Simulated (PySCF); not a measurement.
Computed spectra and the visible range. Vertical TDDFT excitations of isolated species (PySCF; the level stands beside each; core orbitals frozen in the response), one conformer each, no solvent.

1. `O=c1ccc1=O` (C4H2O2)
2. `ClC(C)(Cl)[SiH2]C=O` (C3H6Cl2OSi)
3. `P#P` (P2)
4. `[N](=C=S)[AlH2]` (CH2AlNS)
5. `N[SiH2]NC=O` (CH6N2OSi)
6. `N#CC#CN=C=S` (C4N2S)
7. `C=[CH][Fe+]1234(<-[C-]#[O+])(<-[C-]#[O+])<-[cH]5[cH]->1[cH]->2[cH-]->3[cH]->45` (C9H8FeO2)

Task: For which of them does the calculation put a singlet between 380 and 750 nm?

Result: 1 and 2.

1. (B3LYP/def2-SVPD on a GFN2-xTB geometry) 395 nm (f 0.000); 356 nm (f 0.000); 237 nm (f 0.000); 230 nm (f 0.000); 199 nm (f 0.148). S1 lies in the visible range (380 to 750 nm), at 395 nm, dark in the vertical dipole picture (f under 0.0005); light of that wavelength is violet, and its complementary colour is yellow-green; a Tamm–Dancoff triplet lies at 440 nm, without intensity as long as spin–orbit coupling is left out.
2. (CAM-B3LYP/def2-SVPD on a GFN2-xTB geometry) 387 nm (f 0.001); 202 nm (f 0.009); 193 nm (f 0.003); 185 nm (f 0.000); 184 nm (f 0.021). S1 lies in the visible range (380 to 750 nm), at 387 nm, f = 0.0005; light of that wavelength is violet, and its complementary colour is yellow-green; a Tamm–Dancoff triplet lies at 489 nm, without intensity as long as spin–orbit coupling is left out.
3. (B3LYP/def2-SVPD on a PBE0-D3(BJ)/def2-SVP geometry) 346 nm (f 0.000); 316 nm (f 0.000 summed over 2 states); 284 nm (f 0.000 summed over 2 states); 196 nm (f 0.234); 158 nm (f 0.273 summed over 2 states). No computed singlet lies in the visible range (380 to 750 nm); the lowest, at 346 nm, stands 0.32 eV above its violet end (3.26 eV); a Tamm–Dancoff triplet lies at 467 nm, without intensity as long as spin–orbit coupling is left out.
4. (CAM-B3LYP/def2-SVPD on a PBE0-D3(BJ)/def2-SVP geometry) 294 nm (f 0.000); 258 nm (f 0.065); 233 nm (f 0.000); 216 nm (f 0.000); 200 nm (f 0.482).
5. (CAM-B3LYP/def2-SVPD on a PBE0-D3(BJ)/def2-SVP geometry) 225 nm (f 0.001); 182 nm (f 0.080); 177 nm (f 0.060); 170 nm (f 0.012); 164 nm (f 0.070).
6. (PBE0/def2-SVPD on a PBE0-D3(BJ)/def2-SVP geometry) 341 nm (f 0.000); 327 nm (f 0.000 summed over 2 states); 227 nm (f 0.000); 217 nm (f 0.000 summed over 2 states); 199 nm (f 3.278). No computed singlet lies in the visible range (380 to 750 nm); the lowest, at 341 nm, stands 0.37 eV above its violet end (3.26 eV); a Tamm–Dancoff triplet lies at 409 nm, without intensity as long as spin–orbit coupling is left out.
7. (wB97X-D/def2-SVPD on a PBE0-D3(BJ)/def2-SVP geometry) 373 nm (f 0.001); 364 nm (f 0.005); 342 nm (f 0.006); 316 nm (f 0.000); 309 nm (f 0.001). No computed singlet lies in the visible range (380 to 750 nm); the lowest, at 373 nm, stands 0.06 eV above its violet end (3.26 eV); a Tamm–Dancoff triplet lies at 466 nm, without intensity as long as spin–orbit coupling is left out.

Wall-clock times: TDDFT B3LYP/def2-SVPD (2 runs, 2 to 8 atoms), 2.2 to 10 s each; TDDFT PBE0/def2-SVPD (7 atoms), 31 s; TDDFT CAM-B3LYP/def2-SVPD (3 runs, 6 to 13 atoms), 11 s to 1.7 min each; TDDFT wB97X-D/def2-SVPD (20 atoms), 4.5 min. They ran on one thread of Arm Neoverse V1 (where recorded). The times give a sense of scale, and aren't a controlled comparison. Some hosts were shared, so the times are rough.
